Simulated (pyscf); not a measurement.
H₃C–O–O• + hydrogen (H₂) → H₃C–O–OH + H atom (H•) (hydrogen abstraction; doublet surface; H–H broken, H–O formed). Single points on ωB97X-D3(BJ)/def2-SVP structures (PySCF, gas phase). Energies in kcal/mol from the separated reactants.

```csv
level,barrier,reaction energy
PBE/def2-TZVP,19.4,+21.4
B3LYP-D3(BJ)/def2-TZVP,23.9,+23.9
PBE0-D3(BJ)/def2-TZVP,22.8,+19.8
M06-2X/def2-TZVP,?,+18.7
ωB97M-D3(BJ)/def2-TZVP,26.5,+20.0
HF/def2-TZVP,?,?
```

Problem. What belongs in the gaps?

Solution. 
- M06-2X/def2-TZVP, barrier: 26.1
- HF/def2-TZVP, barrier: 39.0
- HF/def2-TZVP, reaction energy: +21.3

At PBE this geometry lies under the product side: in single points on another level's saddle the reverse barrier vanishes, and the forward threshold there is about the reaction energy. H₃C–O–O• lies 49.2 kcal/mol over its isomer HO–CH•–OH (electronic energy, ωB97M-D3(BJ)/def2-TZVP). H₃C–O–OH lies 63.6 kcal/mol over its isomer HO–CH₂–OH (electronic energy, ωB97M-D3(BJ)/def2-TZVP). One saddle was located; it need not be the lowest between these sides. The angle at the transferred H is 173°.
